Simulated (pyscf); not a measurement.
This saddle point was located with ωB97X-D3(BJ)/def2-SVP in PySCF.

```
O
Si 1 1.6500
Si 1 1.6568 2 145.63
O 3 1.6758 1 108.97 2 30.01
C 4 1.3773 3 120.68 1 -66.69
F 5 1.3595 4 111.04 3 -136.06
O 2 1.6808 1 108.38 3 -18.45
Si 7 1.6318 2 132.64 1 35.11
H 8 1.4718 7 115.88 2 133.74
H 3 1.4766 1 109.30 2 145.95
H 2 1.4791 1 109.52 3 -134.63
H 2 1.4792 11 112.42 7 -119.70
H 3 1.4844 10 113.85 4 120.40
H 5 1.7284 6 113.23 4 -127.76
F 14 1.0312 5 142.92 6 -128.65
```
Charge 0, spin multiplicity 1.

Surface: singlet, charge 0. Lowest wavenumbers (cm⁻¹): 460i, 65, 82, 91, 137.

**Question.** Name the species on either side of this saddle.

**Answer.** cyclic CH₅FO₃Si₃ (SMILES FC1=[SiH]O[SiH2]O[SiH2]O1) + HF ⇌ cyclic CH₆F₂O₃Si₃ (SMILES FC1O[SiH2]O[SiH2]O[SiH]1F), an addition across a multiple bond or ene-type step read from left to right: F–H broken and F–Si, C–H formed. At ωB97M-D3(BJ)/def2-TZVP it lies +0.7 kJ/mol from the left side and +409.9 kJ/mol from the right (each side as separated species at their lowest structures found; the right-hand one keeps a soft 29i cm⁻¹ mode). On the reactant side the descent ends in a complex, 29.2 kJ/mol under the separated species and 28.2 kJ/mol under the saddle at ωB97X-D3(BJ)/def2-TZVP. cyclic CH₅FO₃Si₃ (SMILES FC1=[SiH]O[SiH2]O[SiH2]O1) lies 28.5 kJ/mol over its isomer cyclic CH₅FO₃Si₃ (SMILES F[C][SiH]1O[SiH2]O[SiH2]O1) [triplet] (electronic energy, ωB97M-D3(BJ)/def2-TZVP). This is the saddle that the search found; another between the same sides may lie lower. The restricted solution is stable at the saddle, but that of the Si=C ring reactant is unstable towards spin polarisation, so biradical character is likely in that ring and its single-reference numbers are less safe.
